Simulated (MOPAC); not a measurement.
# [NO2]− (SMILES O=N[O-]): PM7

Aim: the vertical ionisation energy of [NO2]− at PM7, from 2 runs. 

The results are computed with MOPAC 23.2.5.

5 further runs of the same task are left out: 5 set aside as unsound or not needed.

## (1) The molecule

The species is [NO2]− (3 atoms), meant as a singlet with charge -1. SMILES: `O=N[O-]`. Geometry: optimised at PM7.

Bond lengths: O1–N2 1.237 Å, N2–O3 1.237 Å. Angles: O1–N2–O3 118.0°.

## (2) The harmonic vibrations at PM7

job.mop

```
PM7 FORCE THERMO CHARGE=-1 AUX(PRECISION=6) THREADS=1
PM7 frequencies

O      0.320227 +1     0.996593 +1     0.294931 +1
N      0.323170 +1    -0.230637 +1     0.142141 +1
O     -0.639846 +1    -0.745741 +1    -0.438142 +1
```

Run with:

```bash
$ mopac job.mop
```

job.out, cut to the lines that bear on the results:

```text
MOPAC v23.2.5
PM7 CALCULATION RESULTS
[...]
           Empirical Formula: N O2  =     3 atoms
      MOLECULAR POINT GROUP   :   C2v
[...]
 DIPOLE           X         Y         Z       TOTAL
 POINT-CHG.    -4.031    -3.177     0.000     5.133
 HYBRID        -0.538     0.895    -0.000     1.044
 SUM           -4.569    -2.282    -0.000     5.107
          GRADIENT NORM =   0.01588
[...]
          ZERO POINT ENERGY       5.474 KCAL/MOL
[...]
 FREQUENCY           726.33         O 1 -- O 3         +43.3% ( 99.4%)    100.0%
[...]
 FREQUENCY          1499.19         O 1 -- N 2         +36.7% ( 74.4%)     72.3%
[...]
 FREQUENCY          1603.58         N 2 -- O 3         +45.6% ( 84.6%)     88.1%
[...]
   TEMP. (K)   PARTITION FUNCTION   H.O.F.    ENTHALPY  HEAT CAPACITY ENTROPY
                                   KCAL/MOL   CAL/MOLE    CAL/K/MOL  CAL/K/MOL
 298.00  VIB.     0.1032D+01                    69.2839     0.9057     0.2953
         ROT.     0.2875D+04                   888.2803     2.9808    18.8062
         INT.     0.2967D+04                   957.5642     3.8865    19.1015
         TRA.     0.3017D+27                  1480.4672     4.9680    37.4014
         TOT.                      -54.367    2438.0314     8.8545    56.5030
 200.00  VIB.     0.1005D+01                    11.3656     0.3024     0.0676
         ROT.     0.1581D+04                   596.1613     2.9808    17.6176
[...]
           FORCE CONSTANT IN CARTESIAN COORDINATES (Millidynes/A)
    ATOM   CHEMICAL       X               Y               Z
   NUMBER   SYMBOL  FORCE CONSTANT  FORCE CONSTANT  FORCE CONSTANT
      1       O       11.513990        1.217119        0.001998
      2       N       12.034617        9.798101        0.016990
      3       O        4.063179        8.667930        0.001998
[...]
 * JOB ENDED NORMALLY *
[...]
```

Wall time 0.04 s (1 thread of Arm Neoverse V1, shared host).

## (3) Doublet neutral NO2: the energy at PM7

mol.mop

```
PM7 1SCF DISP DOUBLET UHF CHARGE=0 THREADS=1 AUX(PRECISION=6)
NO2

O 0.320227 1 0.996593 1 0.294931 1
N 0.323170 1 -0.230637 1 0.142141 1
O -0.639846 1 -0.745741 1 -0.438142 1
```

Run with:

```bash
$ mopac mol.mop
```

mol.out, cut to the lines that bear on the results:

```text
MOPAC v23.2.5
PM7 CALCULATION RESULTS
[...]
           Empirical Formula: N O2  =     3 atoms
      MOLECULAR POINT GROUP   :   C2v
[...]
     SCF FIELD WAS ACHIEVED
[...]
                              SUM =          8.13423 KCAL/MOL = FINAL HEAT OF FORMATION
          TOTAL ENERGY            =       -773.25495 EV
          ELECTRONIC ENERGY       =      -1543.00809 EV
          CORE-CORE REPULSION     =        769.75314 EV
          COSMO AREA              =         64.47 SQUARE ANGSTROMS
          COSMO VOLUME            =         45.43 CUBIC ANGSTROMS
          IONIZATION POTENTIAL    =         11.456179 EV
          ALPHA SOMO LUMO (EV)    =        -11.746 -1.034
          BETA  SOMO LUMO (EV)    =        -11.456 -2.556
          NO. OF ALPHA ELECTRONS  =          9
          NO. OF BETA  ELECTRONS  =          8
          MOLECULAR WEIGHT        =         46.0055         POINT GROUP:  C2v
[...]
                             CARTESIAN COORDINATES
   1    O        0.320227000     0.996593000     0.294931000
   2    N        0.323170000    -0.230637000     0.142141000
   3    O       -0.639846000    -0.745741000    -0.438142000
           Empirical Formula: N O2  =     3 atoms
      MOLECULAR POINT GROUP   :   C2v
[...]
              NET ATOMIC CHARGES AND DIPOLE CONTRIBUTIONS
  ATOM NO.   TYPE          CHARGE      No. of ELECS.   s-Pop       p-Pop
    1          O          -0.164780        6.1648     1.94607     4.21871
    2          N           0.329564        4.6704     1.71589     2.95454
    3          O          -0.164784        6.1648     1.94607     4.21871
 DIPOLE           X         Y         Z       TOTAL
 POINT-CHG.     0.765    -0.564     0.338     1.008
 HYBRID        -0.468     0.345    -0.207     0.617
 SUM            0.297    -0.219     0.131     0.392
[...]
                    (S**2)  =    0.766658
[...]
 * JOB ENDED NORMALLY *
[...]
```

Wall time 0.02 s (1 thread of Arm Neoverse V1, shared host).

## (4) Outcome

Level: PM7.

| quantity | value |
| --- | --- |
| run 2, PM7: heat of formation | -54.4 kcal/mol |
| run 2, PM7: lowest harmonic wavenumber | 726 cm⁻¹ |
| run 2, PM7: highest harmonic wavenumber | 1604 cm⁻¹ |
| run 2, PM7: zero-point energy | 22.9 kJ/mol |
| doublet neutral NO2: total energy | -28.41660 Eh |
| doublet neutral NO2: dipole moment | 0.39 D |
| doublet neutral NO2: HOMO energy (over α and β) | -11.46 eV |
| doublet neutral NO2: LUMO energy (over α and β) | -2.56 eV |
| doublet neutral NO2: dispersion energy | -0.06 kJ/mol |
| doublet neutral NO2: heat of formation | 8.1 kcal/mol |
| doublet neutral NO2: ⟨S²⟩ | 0.767 |
| vertical detachment energy (to the doublet neutral) | 2.710 eV |

What this shows: Removing an electron at fixed nuclei costs 2.71 eV (63 kcal/mol). All 3 modes (run 2, PM7) are real, so the shape is a minimum at this level.
